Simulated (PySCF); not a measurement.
# Deuteron quadrupole couplings in 4-methyl-1-pentene

Compound: 4-methyl-1-pentene, C6H12.
Structure used (PBE0-D3(BJ)/def2-TZVP), in Å, numbered top down from 1:
```xyz
18
C6H12 angstrom
C     -2.822   -0.424   -0.043
C     -1.796    0.400    0.110
C     -0.562    0.409   -0.727
C      0.724    0.162    0.069
C      0.730   -1.223    0.697
C      1.942    0.365   -0.818
H     -2.829   -1.177   -0.826
H     -3.692   -0.377    0.601
H     -1.830    1.138    0.912
H     -0.647   -0.343   -1.520
H     -0.477    1.384   -1.224
H      0.760    0.906    0.876
H      1.643   -1.388    1.275
H      0.682   -1.995   -0.077
H     -0.126   -1.367    1.360
H      1.968    1.374   -1.239
H      2.869    0.209   -0.260
H      1.935   -0.344   -1.652
```

Level: PBE0/pcSseg-2 (PySCF, non-relativistic); Q(2H) = 0.00286 b; rigid geometry, the same for H and D, with no vibrational averaging.

Question: Rank these positions by the coupling χzz of a deuteron there, largest first.
A. H9 (vinylic hydrogen)
B. H12 (methine hydrogen)
C. H7 (vinylic hydrogen)

Answer: C (199 kHz), A (193 kHz), B (183 kHz).

Q: Tabulate Vzz, the asymmetry η and χzz = 234.96 MHz × Q × Vzz for every hydrogen position.

A: 
| atom | bonded to | bond length (Å) | Vzz (au) | η | χzz (kHz) |
| --- | --- | --- | --- | --- | --- |
| H7 | C1 | 1.086 | 0.2964 | 0.06 | 199 |
| H8 | C1 | 1.084 | 0.2999 | 0.06 | 202 |
| H9 | C2 | 1.090 | 0.2879 | 0.05 | 193 |
| H10 | C3 | 1.096 | 0.2761 | 0.03 | 186 |
| H11 | C3 | 1.097 | 0.2758 | 0.02 | 185 |
| H12 | C4 | 1.098 | 0.2725 | 0.01 | 183 |
| H13 | C5 | 1.093 | 0.2859 | 0.02 | 192 |
| H14 | C5 | 1.095 | 0.2825 | 0.03 | 190 |
| H15 | C5 | 1.092 | 0.2844 | 0.02 | 191 |
| H16 | C6 | 1.093 | 0.2851 | 0.02 | 192 |
| H17 | C6 | 1.093 | 0.2855 | 0.02 | 192 |
| H18 | C6 | 1.095 | 0.2825 | 0.02 | 190 |

Q: How does χzz go with the bond length over the 12 C–H bonds?

A: A straight-line fit has a slope of -11.9 kHz for each 0.01 Å, with a correlation coefficient of -0.98, over lengths from 1.084 to 1.098 Å. The longer bonds have the smaller couplings here.

Q: A static deuteron (I = 1) shows a doublet split by (3/2)χ, (3/4)χ(1 + η) and (3/4)χ(1 − η) with the field along z, y and x of the gradient. What are these for H12?

A: With |χ| = 183.1 kHz and η = 0.007: 275, 138 and 136 kHz, to first order and without motion.

Isolated species at its PBE0-D3(BJ)/def2-TZVP geometry (one conformer only).

The run behind these numbers computed NMR shieldings as well. Time: 3.5 min wall, 4.7 min CPU; peak memory 2.6 GiB. Hardware: 2 threads of an Intel Xeon at 2.50 GHz, shared host.
